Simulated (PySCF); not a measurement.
Gas-phase reaction: C4H8 (trans-2-butene) ⇌ C4H8 (1-butene)

Method: PySCF energies (xtb for GFN2) plus ideal-gas RRHO corrections (1 bar). 'Table' is the NASA 1993 thermochemical table (part measured, part estimated). S°(298 K) at PBE0/def2-TZVP differs from the NASA 1993 table for C4H8 (1-butene) (-15 J/mol/K); whether the harmonic model or the table's entry is off was not settled. † marks an energy on the PBE0/def2-TZVP geometry and frequencies; other levels use their own. MP2 freezes the core. All species are closed-shell singlets. B3LYP is the form with VWN-RPA correlation. MP2 isn't extrapolated to the basis-set limit; its ΔH°(298 K) is 14.1 kJ in def2-SVP and 12.1 kJ in def2-TZVPP. The harmonic model lacks anharmonicity and excited electronic states, which grow with temperature; levels with a mode under 35 cm⁻¹ are left out. Internal rotation in C4H8 (trans-2-butene), C4H8 (1-butene) is treated as a harmonic vibration of one conformer, which makes the entropy rough. The table's entry may be an old estimate for C4H8 (trans-2-butene) (not checked at source).

| level | ΔH°(298 K), kJ | minus table | ΔG°(600 K), kJ |
|---|---|---|---|
| table | 10.5 | - | 3.6 |
| B3LYP/def2-TZVP† | 16.2 | 5.7 | 15.9 |
| BLYP/def2-TZVP† | 17.4 | 6.9 | 17.1 |
| GFN2-xTB | 20.2 | 9.7 | 20.8 |
| HF/def2-TZVP† | 13.6 | 3.1 | 13.3 |
| M06-2X/def2-TZVP† | 11.8 | 1.3 | 11.5 |
| MP2/def2-TZVPP† | 12.1 | 1.6 | 11.8 |
| PBE0/def2-QZVP† | 15.6 | 5.1 | 15.3 |
| PBE0/def2-TZVP | 15.7 | 5.2 | 15.4 |
